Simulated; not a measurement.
A made-up structure of C3H2F (charge +1), closed shell:

```
6
angstrom
C -0.3511 1.0230 -0.1618
C 0.0777 -0.2263 0.0358
C 0.4705 -1.3709 0.2168
F 0.8625 -2.5126 0.3974
H 0.6706 -1.5812 1.2363
H -0.5162 1.6943 0.6810
```

It is relaxed with PBE-D4/def2-SVP and then PBE0-D4/def2-TZVP. Atoms count as bonded within 1.22 times the sum of their covalent radii (H–H: 0.88 Å). The end point is not checked to be a true minimum.

(1) Does its bonding change? (A judgement: the text doesn't fix the answer.)

Answers

(1) By the calculation: No: no bond forms or breaks.

Where it ends: The first stage lowers the energy by 5.94 eV in 11 steps. It ends as C₃H₂F ([CH][C][CH][F]), total charge +1:
```
6
angstrom
C -0.2861 0.9232 0.1626
C 0.1040 -0.2131 0.3314
C 0.5413 -1.4741 0.6083
F 0.7708 -2.2963 -0.3175
H 0.7159 -1.8421 1.6225
H -0.6320 1.9287 -0.0019
```

Labels in which every atom is bracketed show which atoms are joined, not bond orders.

For scale, one of the runs: PBE0-D4/def2-TZVP relaxation, 136 basis functions, launched by `dft run in.yaml --threads 2 --pin off --events-out ev --progress --plain --max-ram 4352MiB`. The run took about 17 s on 2 CPU threads of an Arm Neoverse V1 (shared host).
